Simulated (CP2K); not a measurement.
# C4H3FO (SMILES O=CC1=CC1F): PM3

What is the vertical singlet–triplet gap of C4H3FO at PM3? 

Program for the calculation: CP2K 2026.2.

2 further runs of the same task are left out: 1 that didn't finish, 1 set aside as unsound or not needed.

**1. Starting point**

C4H3FO has 9 atoms, charge 0, and is taken as a singlet. SMILES: `O=CC1=CC1F`. Geometry: relaxed at GFN2-xTB. This is one conformer, not always the lowest.

Bond lengths: O1–C2 1.201 Å, C2–C3 1.444 Å, C3–C4 1.317 Å, C3–C5 1.495 Å, C4–C5 1.475 Å, C5–F6 1.376 Å, C2–H7 1.108 Å, C4–H8 1.063 Å, C5–H9 1.083 Å. Some angles: O1–C2–C3 125.3°, C2–C3–C4 152.0°, C2–C3–C5 144.9°, C4–C3–C5 62.9°, C3–C4–C5 64.4°, C3–C5–C4 52.7°, C3–C5–F6 119.1°, C4–C5–F6 118.5°, O1–C2–H7 122.1°, C3–C2–H7 112.6°.

**2. Energy and forces at PM3**

File gas.inp:

```
&GLOBAL
   PROJECT_NAME gas
   RUN_TYPE ENERGY_FORCE
   PRINT_LEVEL MEDIUM
&END GLOBAL
&FORCE_EVAL
   METHOD Quickstep
   &DFT
      CHARGE 0
      MULTIPLICITY 1
      &QS
         METHOD PM3
         EPS_DEFAULT 1.0E-10
         &SE
            &COULOMB
               CUTOFF [angstrom] 50
               RC_RANGE [angstrom] 0
            &END COULOMB
            &EXCHANGE
               CUTOFF [angstrom] 50
               RC_RANGE [angstrom] 0
            &END EXCHANGE
         &END SE
      &END QS
      &POISSON
         PERIODIC NONE
         POISSON_SOLVER ANALYTIC
      &END POISSON
      &SCF
         SCF_GUESS ATOMIC
         EPS_SCF 1.0E-07
         MAX_SCF 80
         ADDED_MOS 8
         &DIAGONALIZATION
            ALGORITHM STANDARD
         &END DIAGONALIZATION
         &MIXING
            METHOD DIRECT_P_MIXING
            ALPHA 0.4
         &END MIXING
      &END SCF
      &PRINT
         &MOMENTS
            PERIODIC F
            REFERENCE COM
            MAX_MOMENT 1
         &END MOMENTS
         &MO ON
            ENERGIES T
            OCCUPATION_NUMBERS T
            NDIGITS 6
            &EACH
               QS_SCF 0
            &END EACH
            ADD_LAST NUMERIC
         &END MO
         &HIRSHFELD OFF
         &END HIRSHFELD
      &END PRINT
   &END DFT
   &SUBSYS
      ! vacuum box
      &CELL
         ABC [angstrom] 11.7 12.1 10.7
         PERIODIC NONE
      &END CELL
      &COORD
         UNIT bohr
         O      0.5359074    -4.0971341    -2.7114357
         C      1.3622658    -2.4047710    -1.4456216
         C     -0.1307879    -0.4823337    -0.2136713
         C     -2.0591023     0.2431133     1.1837811
         C     -0.2507100     2.2490198     0.4962799
         F      1.3603760     3.1502112     2.3271410
         H      3.4160390    -2.1522847    -1.1287901
         H     -3.6172382    -0.2404299     2.3543342
         H     -0.6167499     3.7346090    -0.8620175
      &END COORD
      &TOPOLOGY
         &CENTER_COORDINATES
         &END CENTER_COORDINATES
      &END TOPOLOGY
   &END SUBSYS
   &PRINT
      &FORCES ON
      &END FORCES
   &END PRINT
&END FORCE_EVAL
```

The run is started by

```sh
$ OMP_NUM_THREADS=1 cp2k.psmp -i gas.inp -o gas.out
```

What it wrote:

```text
CP2K| version string:                                       CP2K version 2026.2
[...]
 GLOBAL| Method name                                                        CP2K
[...]
 GLOBAL| Run type                                                   ENERGY_FORCE
[...]
                             - Atoms:                                          9
[...]
                             - Spherical basis functions:                     27
[...]
 Number of electrons:                                                         32
[...]
     1 P_Mix/Diag. 0.40E+00    0.0     0.67612726       -38.2771139809 -3.83E+01
[...]
    25 DIIS/Diag.  0.77E-07    0.0     0.00000003       -45.9797708592 -4.26E-14
  *** SCF run converged in    25 steps ***
  Core-core repulsion energy [eV]:                           2430.64763177993473
  Core Hamiltonian energy [eV]:                             -2040.63390796837734
  Two-electron integral energy [eV]:                        -3282.37383659773604
  Electronic energy [eV]:                                   -3681.82082626724559
  Total energy [eV]:                                        -1251.17319448731087
  Atomic reference energy [eV]:                              1250.82091072951675
  Heat of formation [kcal/mol]:                                -8.12385709066603
[...]
 SE_DIPOLE| Moment [Debye]          0.49026935      -1.00313660      -0.59271054
 SE_DIPOLE| Derivative [a.u.]       0.00000000       0.00000000       0.00000000
 ENERGY| Total FORCE_EVAL ( QS ) energy [hartree]            -45.979770859241121
 FORCES| Atomic forces [hartree/bohr]
 FORCES|   Atom     x               y               z               |f|
 FORCES|      1 -7.22036597E-03 -9.33658296E-03 -6.25227973E-03   1.33565141E-02
 FORCES|      2  1.61552585E-02  8.69313325E-03  4.68343620E-03   1.89340307E-02
 FORCES|      3 -5.02309008E-03  5.15532061E-03  6.09860934E-04   7.22362062E-03
 FORCES|      4  4.94475181E-04 -6.45404789E-03  4.09726608E-03   7.66073294E-03
 FORCES|      5  2.25476502E-02  1.68353743E-03  1.94405216E-02   2.98188649E-02
 FORCES|      6 -1.28977107E-02 -5.54742052E-03 -1.63724623E-02   2.15680861E-02
 FORCES|      7 -1.49317276E-03 -2.65279710E-03 -1.50254720E-03   3.39478209E-03
 FORCES|      8 -1.03123363E-02 -1.14549680E-03  2.24326164E-03   1.06154917E-02
 FORCES|      9 -2.25070814E-03  9.60435397E-03 -6.94705725E-03   1.20652769E-02
 FORCES| Sum    -3.88578059E-16  9.71445147E-17 -1.07552856E-16
 FORCES| Total atomic force                                       4.14725911E-16
[...]
```

Run time: 0.22 s. Hardware: 1 thread of Arm Neoverse V2, shared host.

**3. The triplet at the same level**

File mol.inp:

```
&GLOBAL
 PROJECT_NAME mol
 RUN_TYPE ENERGY_FORCE
 PRINT_LEVEL MEDIUM
&END

&FORCE_EVAL
 METHOD Quickstep
 &DFT
  CHARGE 0
  MULTIPLICITY 3
  LSD T
  &QS
   METHOD PM3
   EPS_DEFAULT 1.0E-10
   &SE
    &COULOMB
     CUTOFF [angstrom] 50
     RC_RANGE [angstrom] 0
    &END
    &EXCHANGE
     CUTOFF [angstrom] 50
     RC_RANGE [angstrom] 0
    &END
   &END
  &END
  &POISSON
   PERIODIC NONE
   POISSON_SOLVER ANALYTIC
  &END
  &SCF
   SCF_GUESS ATOMIC
   EPS_SCF 1.0E-07
   MAX_SCF 30
   &OT ON
    MINIMIZER DIIS
    PRECONDITIONER FULL_ALL
   &END
   &OUTER_SCF
    EPS_SCF 1.0E-07
    MAX_SCF 8
   &END
  &END
  &PRINT
   &MOMENTS
    PERIODIC F
    REFERENCE COM
    MAX_MOMENT 1
   &END
   &MO_CUBES
    NLUMO 1
    NHOMO -1
    WRITE_CUBE F
   &END
   &HIRSHFELD OFF
   &END
  &END
 &END
 &SUBSYS
  &CELL
   ABC [angstrom] 11.7 12.1 10.7
   PERIODIC NONE
  &END
  &COORD
   UNIT bohr
   O      0.5359074    -4.0971341    -2.7114357
   C      1.3622658    -2.4047710    -1.4456216
   C     -0.1307879    -0.4823337    -0.2136713
   C     -2.0591023     0.2431133     1.1837811
   C     -0.2507100     2.2490198     0.4962799
   F      1.3603760     3.1502112     2.3271410
   H      3.4160390    -2.1522847    -1.1287901
   H     -3.6172382    -0.2404299     2.3543342
   H     -0.6167499     3.7346090    -0.8620175
  &END
  &TOPOLOGY
   &CENTER_COORDINATES
   &END
  &END
 &END
 &PRINT
  &FORCES ON
  &END
 &END
&END
```

The run is started by

```sh
$ OMP_NUM_THREADS=1 cp2k.psmp mol.inp > mol.out
```

What it wrote:

```text
CP2K| version string:                                       CP2K version 2026.2
[...]
 GLOBAL| Method name                                                        CP2K
[...]
 GLOBAL| Run type                                                   ENERGY_FORCE
[...]
                             - Atoms:                                          9
[...]
                             - Spherical basis functions:                     27
[...]
 Number of electrons:                                                         17
[...]
     1 OT DIIS     0.15E+00    0.0     0.21258808       -38.6660432682 -3.87E+01
[...]
     3 OT DIIS     0.15E+00    0.0     0.00000010       -45.8921666212 -2.70E-11
  *** SCF run converged in     3 steps ***
  Core-core repulsion energy [eV]:                           2430.64763177993473
  Core Hamiltonian energy [eV]:                             -2030.76653094257995
  Two-electron integral energy [eV]:                        -3297.34092555281723
  Electronic energy [eV]:                                   -3679.43699371898811
  Total energy [eV]:                                        -1248.78936193905383
  Atomic reference energy [eV]:                              1250.82091072951675
  Heat of formation [kcal/mol]:                                46.84863176711134
[...]
 SE_DIPOLE| Moment [Debye]          0.06474598       0.33653197       0.56930411
 SE_DIPOLE| Derivative [a.u.]       0.00000000       0.00000000       0.00000000
 *** WARNING in qs_scf_post_se.F:140 :: Printing of MO cube files not ***
 *** implemented for Semi-Empirical method.                           ***
 ENERGY| Total FORCE_EVAL ( QS ) energy [hartree]            -45.892166621228675
 FORCES| Atomic forces [hartree/bohr]
 FORCES|   Atom     x               y               z               |f|
 FORCES|      1 -4.16733293E-02 -9.64920603E-02 -6.71132155E-02   1.24705925E-01
 FORCES|      2  3.00106461E-02  1.28042662E-01  8.90525940E-02   1.58826719E-01
 FORCES|      3  2.93151048E-02 -2.35508993E-02 -2.51996127E-02   4.52663308E-02
 FORCES|      4 -1.66193143E-02 -3.58032806E-03  1.17084093E-02   2.06423643E-02
 FORCES|      5  2.62339092E-02 -1.13132685E-03  2.08813454E-02   3.35488968E-02
 FORCES|      6 -1.28422361E-02 -5.06120252E-03 -1.60510452E-02   2.11701406E-02
 FORCES|      7 -1.91497380E-03 -7.48193923E-03 -8.22870551E-03   1.12853061E-02
 FORCES|      8 -1.00223247E-02 -2.92478829E-04  1.65033336E-03   1.01615026E-02
 FORCES|      9 -2.48748192E-03  9.54757346E-03 -6.70010319E-03   1.19262361E-02
 FORCES| Sum    -3.60822483E-16 -3.88578059E-16  7.00828284E-16
 FORCES| Total atomic force                                       8.78832211E-16
[...]
```

Wall time 0.9 s (1 thread of Arm Neoverse V2, shared host).

**4. Outcome**

Level: PM3.

| quantity | value |
| --- | --- |
| singlet: total energy | -45.97977 Eh |
| singlet: dipole moment | 1.26 D |
| singlet: HOMO energy | -10.97 eV |
| singlet: LUMO energy | -0.58 eV |
| singlet: HOMO–LUMO gap | 10.39 eV |
| singlet: heat of formation at this unrelaxed shape | -8.1 kcal/mol |
| singlet: largest force on an atom | 1.533 eV/Å |
| triplet: total energy | -45.89217 Eh |
| triplet: dipole moment | 0.66 D |
| triplet: heat of formation at this unrelaxed shape | 46.8 kcal/mol |
| triplet: largest force on an atom | 8.167 eV/Å |
| vertical energy of the triplet above the singlet | 2.384 eV |

What this shows: At this shape the triplet lies 2.38 eV (55 kcal/mol) above the singlet. The largest force (singlet) is 1.53 eV/Å: the shape isn't a stationary point for this species at this level.
